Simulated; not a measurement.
`C=C(Cl)SC` and `C=C(Cl)OC` differ in one atom or group.

PBE0-D4/def2-TZVP geometries, multiplicity 1. Each molecule was computed in one conformer, which needn't be the lowest.

| property | `C=C(Cl)SC` |
| --- | --- |
| HOMO–LUMO gap (PBE/def2-TZVPP) / eV | 4.02 |
| LUMO energy (ωB97M-V/def2-TZVPP) / eV | 1.50 |
| size of the dipole moment (ωB97M-V/def2-TZVPP) / D | 1.13 |
| HOMO–LUMO gap (ωB97M-V/def2-TZVPP) / eV | 10.32 |
| HOMO–LUMO gap (B3LYP/def2-TZVPP) / eV | 5.66 |
| LUMO energy (B3LYP/def2-TZVPP) / eV | -0.80 |

(1) Give the same properties after the change, and the shifts. (Best estimate.)

Results:

(1) The calculation gave: 
| property | `C=C(Cl)OC` | shift |
| --- | --- | --- |
| HOMO–LUMO gap (PBE/def2-TZVPP) / eV | 5.02 | 1.00 |
| LUMO energy (ωB97M-V/def2-TZVPP) / eV | 2.28 | 0.78 |
| size of the dipole moment (ωB97M-V/def2-TZVPP) / D | 1.40 | 0.27 |
| HOMO–LUMO gap (ωB97M-V/def2-TZVPP) / eV | 11.55 | 1.23 |
| HOMO–LUMO gap (B3LYP/def2-TZVPP) / eV | 6.75 | 1.09 |
| LUMO energy (B3LYP/def2-TZVPP) / eV | -0.09 | 0.71 |

With PBE0 the HOMO falls by 0.38 eV and the LUMO rises by 0.74 eV, so the gap widens by about 1.12 eV. PBE moves the HOMO by -0.31 eV and ωB97M-V by -0.46 eV. Dipoles are sizes alone; their direction can turn.

Positive LUMOs are unbound, so they and the gaps depend on the basis.

B3LYP here is the variant with VWN-RPA as its local correlation; programs differ in this.

Wall times of runs on species here (10 atoms): PBE0-D4/def2-TZVPP single point (2 runs), 2.1 to 4.3 s each; B97M-V/def2-TZVPP single point, 5.5 s; wB97M-V/def2-TZVPP single point (2 runs), 7 to 8.5 s each; PBE0-D4/def2-TZVP relaxation (2 runs), 23 to 26 s each; PBE0-D4/def2-TZVP vibrational analysis, 1.8 min. They ran on 4 threads of AMD EPYC 9R14 or Arm Neoverse V2. The hosts were shared, so the times are rough. The program was a development build.
